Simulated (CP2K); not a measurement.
# SiNH5 (SMILES [SiH3]N): GFN1-xTB

Aim: the energy change on altering one bond length of SiNH5 at GFN1-xTB, from 2 runs. 

The results are computed with CP2K 2026.2.

3 further runs of the same task are left out: 3 set aside as unsound or not needed.

**1. The structure to begin with**

SiNH5: 7 atoms, total charge 0, spin state singlet. SMILES: `[SiH3]N`. Geometry: relaxed at PBE0-D4/def2-TZVP.

Bond lengths: Si1–N2 1.720 Å, Si1–H3 1.486 Å, Si1–H4 1.486 Å, Si1–H5 1.494 Å, N2–H6 1.007 Å, N2–H7 1.007 Å. Angles: Si1–N2–H6 119.6°, Si1–N2–H7 119.6°, N2–Si1–H3 107.9°, N2–Si1–H4 107.9°, N2–Si1–H5 116.0°, H6–N2–H7 110.7°, H3–Si1–H4 110.5°, H3–Si1–H5 107.3°, H4–Si1–H5 107.3°.

**2. The energy at GFN1-xTB**

Contents of molecule.xyz:

```xyz
7

Si    -0.413010    -0.292700    -0.422350
N      0.611760     0.348670     0.801280
H     -0.018320    -1.706330    -0.653330
H     -1.813170    -0.217090     0.068940
H     -0.367930     0.402730    -1.743970
H      0.391580     1.238230     1.219480
H      1.609100     0.226510     0.729930
```

Contents of molecule.inp:

```
&GLOBAL
    PROJECT_NAME molecule
    RUN_TYPE ENERGY
    PRINT_LEVEL MEDIUM
&END

&FORCE_EVAL
    METHOD QS
    &DFT
        CHARGE 0
        MULTIPLICITY 1
        &QS
            METHOD XTB
            EPS_DEFAULT 1.0E-10
            &XTB
                GFN_TYPE TBLITE
                &TBLITE
                    METHOD GFN1
                &END
                CHECK_ATOMIC_CHARGES F
            &END
        &END
        &POISSON
            PERIODIC NONE
            POISSON_SOLVER ANALYTIC
        &END
        &SCF
            SCF_GUESS ATOMIC
            EPS_SCF 1.0E-07
            MAX_SCF 150
            ADDED_MOS 8
            &DIAGONALIZATION
                ALGORITHM STANDARD
            &END
            &MIXING
                METHOD DIRECT_P_MIXING
                ALPHA 0.4
            &END
            &SMEAR ON
                METHOD FERMI_DIRAC
                ELECTRONIC_TEMPERATURE [K] 300
            &END
        &END
        &PRINT
            &MOMENTS
                PERIODIC F
                REFERENCE COM
                MAX_MOMENT 1
            &END
            &MO ON
                ENERGIES T
                OCCUPATION_NUMBERS T
                NDIGITS 6
                &EACH
                    QS_SCF 0
                &END
                ADD_LAST NUMERIC
            &END
            &HIRSHFELD OFF
            &END
        &END
    &END
    &SUBSYS
        &CELL
            ABC [angstrom] 13.4 12.9 13
            PERIODIC NONE
        &END
        &TOPOLOGY
            COORD_FILE_NAME molecule.xyz
            COORD_FILE_FORMAT XYZ
            &CENTER_COORDINATES
            &END
        &END
    &END
&END
```

Launch:

```bash
$ OMP_NUM_THREADS=1 cp2k.psmp -i molecule.inp -o molecule.out
```

The log of the run:

```text
CP2K| version string:                                       CP2K version 2026.2
[...]
 GLOBAL| Method name                                                        CP2K
[...]
 GLOBAL| Run type                                                         ENERGY
[...]
                             - Atoms:                                          7
[...]
                             - Spherical basis functions:                     23
[...]
 Number of electrons:                                                         14
[...]
  *** SCF run converged in    13 steps ***
[...]
  Fermi energy:                                                -0.21591312959388
[...]
 TB_DIPOLE| Moment [Debye]          0.94034208       0.87680182       0.52668488
 TB_DIPOLE| Derivative [a.u.]       0.00000000       0.00000000       0.00000000
[...]
 ENERGY| Total FORCE_EVAL ( QS ) energy [hartree]             -7.798387353168375
[...]
```

Wall time 1.3 s (1 thread of Intel Xeon at 2.70GHz, shared host); peak memory 0.19 GiB.

**3. The distorted shape at the same level**

Contents of molecule.xyz:

```xyz
7

Si    -0.236860    -1.004374    -0.756922
N      0.787910    -0.363004     0.466708
H      0.157830    -2.418004    -0.987902
H     -1.637020    -0.928764    -0.265632
H     -0.191780    -0.308944    -2.078542
H      0.391580     1.238230     1.219480
H      1.785250    -0.485164     0.395358
```

Contents of mol.inp:

```
&GLOBAL
  PROJECT_NAME mol
  RUN_TYPE ENERGY
  PRINT_LEVEL MEDIUM
&END GLOBAL
&FORCE_EVAL
  METHOD QS
  &DFT
    &QS
      METHOD XTB
      EPS_DEFAULT 1.0E-10
      &XTB
        GFN_TYPE TBLITE
        &TBLITE
          METHOD GFN1
        &END TBLITE
        CHECK_ATOMIC_CHARGES F
      &END XTB
    &END QS
    &POISSON
      PERIODIC NONE
      POISSON_SOLVER ANALYTIC
    &END POISSON
    &SCF
      SCF_GUESS ATOMIC
      EPS_SCF 1.0E-07
      MAX_SCF 150
      ADDED_MOS 8
      &DIAGONALIZATION
        ALGORITHM STANDARD
      &END DIAGONALIZATION
      &MIXING
        METHOD DIRECT_P_MIXING
        ALPHA 0.4
      &END MIXING
      &SMEAR ON
        METHOD FERMI_DIRAC
        ELECTRONIC_TEMPERATURE [K] 300
      &END SMEAR
    &END SCF
    &PRINT
      &MOMENTS
        PERIODIC F
        REFERENCE COM
        MAX_MOMENT 1
      &END MOMENTS
      &MO ON
        ENERGIES T
        OCCUPATION_NUMBERS T
        NDIGITS 6
        &EACH
          QS_SCF 0
        &END EACH
        ADD_LAST NUMERIC
      &END MO
      &HIRSHFELD OFF
      &END HIRSHFELD
    &END PRINT
  &END DFT
  &SUBSYS
    &CELL
      ABC 13.4 13.7 13.3
      PERIODIC NONE
    &END CELL
    &TOPOLOGY
      COORD_FILE_NAME molecule.xyz
      COORD_FILE_FORMAT XYZ
      &CENTER_COORDINATES
      &END CENTER_COORDINATES
    &END TOPOLOGY
  &END SUBSYS
&END FORCE_EVAL
```

Launch:

```bash
$ OMP_NUM_THREADS=1 cp2k.psmp mol.inp > mol.out
```

The log of the run:

```text
CP2K| version string:                                       CP2K version 2026.2
[...]
 GLOBAL| Method name                                                        CP2K
[...]
 GLOBAL| Run type                                                         ENERGY
[...]
                             - Atoms:                                          7
[...]
                             - Spherical basis functions:                     23
[...]
 Number of electrons:                                                         14
[...]
  *** SCF run converged in    14 steps ***
[...]
  Fermi energy:                                                -0.36763878353476
[...]
 TB_DIPOLE| Moment [Debye]          0.97018912       0.92772390       0.60192483
 TB_DIPOLE| Derivative [a.u.]       0.00000000       0.00000000       0.00000000
[...]
 ENERGY| Total FORCE_EVAL ( QS ) energy [hartree]             -7.669927013283869
[...]
```

Wall time 1.3 s (1 thread of Intel Xeon at 2.70GHz, shared host); peak memory 0.19 GiB.

**4. Summary of results**

At GFN1-xTB:

| quantity | value |
| --- | --- |
| first shape: total energy | -7.79839 Eh |
| first shape: dipole moment (from atomic charges alone) | 1.39 D |
| first shape: HOMO energy | -11.57 eV |
| first shape: LUMO energy | -4.96 eV |
| first shape: HOMO–LUMO gap | 6.60 eV |
| first shape: dispersion energy | -3.64 kJ/mol |
| distorted shape: total energy | -7.66993 Eh |
| distorted shape: dipole moment (from atomic charges alone) | 1.47 D |
| distorted shape: HOMO energy | -11.52 eV |
| distorted shape: LUMO energy | -9.09 eV |
| distorted shape: HOMO–LUMO gap | 2.43 eV |
| distorted shape: dispersion energy | -4.10 kJ/mol |
| energy change with the N2–H6 bond stretched from 1.007 to 1.813 Å | 3.496 eV |

One bond (distorted shape) is far stretched, which a spin-restricted single reference describes badly. With the N2–H6 bond stretched from 1.007 to 1.813 Å the energy rises by 3.50 eV (81 kcal/mol). The first shape isn't relaxed at this level, so the change isn't measured from a minimum. A restricted reference can't describe the breaking bond well at this length. The dipole (first shape) comes from point charges on the atoms alone, without atomic dipoles, so it is partial. The dipole (distorted shape) comes from point charges on the atoms alone, without atomic dipoles, so it is partial.
